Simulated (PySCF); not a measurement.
**doublet BCl−: levels of theory compared**

Aim: a comparison of 6 runs (UHF/3-21G, U-r2SCAN/def2-TZVPPD, U-wB97M-V/def2-TZVPPD, UBLYP/def2-TZVPPD, UPBE0/def2-TZVPPD, UTPSS/def2-TZVPPD) of doublet BCl−. The job is set up through a Python script.

The calculation is run with PySCF 2.14.0.

2 further runs of the same task are left out: 2 set aside as unsound or not needed.

## 1. The structure to begin with

BCl−: 2 atoms, total charge -1, spin state doublet. As SMILES of the parent species, `[B]Cl`. The shape is that of a PBE0-D4/def2-TZVP optimisation. That shape belongs to the parent species and isn't relaxed for this state.

Bond lengths: B1–Cl2 1.718 Å.

## 2. The energy at UHF/3-21G (run 1)

The input, input.xyz:

```xyz
2
BCl
B      0.000000     0.000000    -0.069660
Cl     0.000000     0.000000     1.648190
```

The input, calc.py:

```python
from pyscf import gto

mol = gto.M(
    atom='input.xyz',
    verbose=4,
    basis='3-21g',
    spin=1,
    charge=-1,
    max_memory=1860,
)

mf = mol.UHF()
mf.conv_tol = 1e-10
mf.kernel()
if not mf.converged:
    mf = mf.newton().run(mf.mo_coeff, mf.mo_occ)

e_final = mf.e_tot
print(f'total energy: {e_final:.8f} hartree')
```

On the command line:

```sh
$ OMP_NUM_THREADS=1 python calc.py
```

Log:

```text
PySCF version 2.14.0

[... 35 lines left out ...]
[... the frontier-level lines of each cycle are left out ...]
[... 48 lines left out ...]
converged SCF energy = -481.73070781267  <S^2> = 0.75838056  2S+1 = 2.0083631
total energy: -481.73070781 hartree
```

Run time: 0.64 s. Hardware: 1 thread of Arm Neoverse V2, shared host; peak memory 0.12 GiB.

## 3. The energy at U-r2SCAN/def2-TZVPPD (run 2)

The input, calc.py:

```python
from pyscf import gto, dft

mol = gto.Mole()
mol.atom = [
    ('B', (-0.000000, -0.000000, -0.069660)),
    ('Cl', (0.000000, 0.000000, 1.648190)),
]
mol.basis = 'def2-tzvppd'
mol.charge = -1
mol.verbose = 3
mol.max_memory = 1860
mol.spin = 1
mol.build()

ks = dft.UKS(mol, xc='r2scan')
ks.grids.level = 5
ks.conv_tol = 1e-10
ks.kernel()
if not ks.converged:
    ks = ks.newton().run(ks.mo_coeff, ks.mo_occ)

e_final = ks.e_tot
print('Final energy', e_final)
```

On the command line:

```sh
$ OMP_NUM_THREADS=1 python calc.py
```

Log:

```text
WARN: HOMO -0.0966820931344413 >= LUMO -0.0966820931344394

converged SCF energy = -484.947053544447  <S^2> = 0.76306164  2S+1 = 2.0130193
Final energy -484.94705354444693
```

It took 22 s on 1 thread of Arm Neoverse V2, shared host; peak memory 0.46 GiB.

Runs 3 to 5 aren't shown in full; the table further down has their settings and results.

## 4. The energy at UTPSS/def2-TZVPPD (run 6)

The input, calc.py:

```python
from pyscf import gto, dft

mol = gto.M(
    atom='''
B        0.000000       0.000000      -0.069660
Cl       0.000000       0.000000       1.648190
''',
    verbose=3,
    charge=-1,
    spin=1,
    max_memory=1860,
    basis='def2-tzvppd',
)

ks = dft.UKS(mol)
ks.xc = 'tpss'
ks.conv_tol = 1e-10
ks.grids.level = 5
ks.kernel()
if not ks.converged:
    ks = ks.newton().run(ks.mo_coeff, ks.mo_occ)

e_tot = ks.e_tot
print(f'total energy: {e_tot:.8f} hartree')
```

On the command line:

```sh
$ OMP_NUM_THREADS=1 python calc.py
```

Log:

```text
converged SCF energy = -485.023539792357  <S^2> = 0.75820332  2S+1 = 2.0081866
total energy: -485.02353979 hartree
```

Run time: 23 s. Hardware: 1 thread of Arm Neoverse V2, shared host; peak memory 0.46 GiB.

## 5. The series

```tsv
run	level	integration grid	nlc grid	energy (Eh)	HOMO energy (eV)	LUMO energy (eV)	⟨S²⟩	wall time
1	UHF/3-21G	–	–	-481.730708	0.45	9.53	0.758	0.64 s
2	U-r2SCAN/def2-TZVPPD	5	–	-484.947054	2.90	3.75	0.763	22 s
3	U-wB97M-V/def2-TZVPPD	5	1	-484.960764	0.47	4.10	0.753	35 s
4	UBLYP/def2-TZVPPD	5	–	-484.983548	3.27	3.40	0.755	9.3 s
5	UPBE0/def2-TZVPPD	5	–	-484.806359	2.19	3.81	0.758	9.3 s
6	UTPSS/def2-TZVPPD	5	–	-485.023540	3.02	3.49	0.758	23 s
```

## 6. Outcome

| quantity | value |
| --- | --- |
| run 6: total energy | -485.02354 Eh |
| run 6: HOMO energy (highest over α and β) | 3.02 eV |
| run 6: LUMO energy (lowest over α and β) | 3.49 eV |
| run 6: ⟨S²⟩ | 0.758 |

Totals of different functionals can't be ranked against each other. In runs 1, 2, 3, 4, 5, 6 the HOMO lies above zero, so the outermost electron may be held by the basis alone. All runs together took 99 s, the longest 35 s.
